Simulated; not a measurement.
Input file:

```yaml
crystal:
  periodic: [false, false, false]
  atoms:
    - {symbol: Br, position_ang: [-2.144359, 0.369878, 0.000000]}
    - {symbol: H, position_ang: [-0.377359, 0.369878, 0.000000]}
    - {symbol: Si, position_ang: [1.062641, 0.369878, 0.000000]}
    - {symbol: H, position_ang: [1.459076, -1.109635, 0.000000]}
basis:
  gaussian: {orbitals: cc-pVDZ}
magnetization: {spin_polarized: false, initial_magnetization: 1}
correlation: {method: ccsd_t, electrons: outside_noble_gas}
```

```sh
$ dft run in.yaml --threads 1 --pin off --events-out ev --progress --plain --max-ram 2393MiB
```

Q: Roughly how long does this take on 1 thread of Arm Neoverse V2, shared host, and how much host memory?

A: 9 s wall and 0.12 GiB.

```
589 factors; integrals over basis functions are off by at most 1.9e-3 eV
mean field evaluation 1: about -77887.0952 eV, gradient 1.5e1 eV
mean field evaluation 2: about -77887.0967 eV, gradient 1.5e1 eV
mean field evaluation 4: about -77888.5213 eV, gradient 1.9e0 eV
mean field evaluation 8: about -77888.6928 eV, gradient 2.1e-1 eV
mean field evaluation 16: about -77888.5191 eV, gradient 1.9e0 eV
mean field evaluation 32: about -77887.5720 eV, gradient 7.6e-1 eV
mean field evaluation 64: about -77887.4907 eV, gradient 4.7e-1 eV
mean field evaluation 96: about -77886.2044 eV, gradient 4.6e0 eV
mean field evaluation 128: about -77883.8474 eV, gradient 5.4e-4 eV
mean field evaluation 160: about -77887.4937 eV, gradient 9.9e-3 eV
mean field evaluation 192: about -77888.5836 eV, gradient 1.2e0 eV
mean field evaluation 224: about -77885.6410 eV, gradient 6.5e0 eV
mean field evaluation 256: about -77885.7399 eV, gradient 5.0e0 eV
mean field evaluation 288: about -77885.8172 eV, gradient 3.0e0 eV
mean field -77888.69369303 eV, -2862.3566983659 hartree, gradient 7.0e-6 eV, S^2 0.750000; 6 other end points of the search recorded, 0 dependent functions left out
mean field evaluation 320: about -77888.4564 eV, gradient 3.6e0 eV
mean field evaluation 352: about -77888.0868 eV, gradient 2.4e0 eV
determinant -77888.69369303 eV, -2862.3566983659 hartree, with singles and doubles -77895.33057537 eV, -2862.6005992935 hartree
determinant -77887.49367304 eV, -2862.3125984447 hartree, with singles and doubles -77894.62304553 eV, -2862.5745980513 hartree
determinant -77886.99385440 eV, -2862.2942304485 hartree, with singles and doubles -77893.41611330 eV, -2862.5302441101 hartree
19 core orbitals not correlated: weight in the atoms' cores, before any rotation towards them, 1.000 or more for the frozen orbitals, at most 0.000 for the correlated occupied ones
reference -77888.69369303 eV, -2862.3566983659 hartree; 7, 6 occupied and 29, 30 virtual orbitals, 589 factors
second order -5.49529872 eV of doubles, -0.09573392 eV of singles
cycle   1  -6.63645339 eV  change    4.3e-4 eV  update   2.6e-3
cycle   2  -6.63685129 eV  change   -4.0e-4 eV  update   1.9e-3
cycle   3  -6.63683217 eV  change    1.9e-5 eV  update   1.2e-3
cycle   4  -6.63700956 eV  change   -1.8e-4 eV  update   4.7e-4
cycle   5  -6.63755261 eV  change   -5.4e-4 eV  update   2.3e-4
cycle   6  -6.63784010 eV  change   -2.9e-4 eV  update   1.1e-4
cycle   7  -6.63781948 eV  change    2.1e-5 eV  update   7.3e-5
cycle   8  -6.63772281 eV  change    9.7e-5 eV  update   4.0e-5
cycle   9  -6.63772188 eV  change    9.3e-7 eV  update   1.5e-5
perturbative correction -0.14281335 eV, -0.0052482938 hartree
Total energy: -77895.47422826 eV, -2862.6058784396 hartree
```
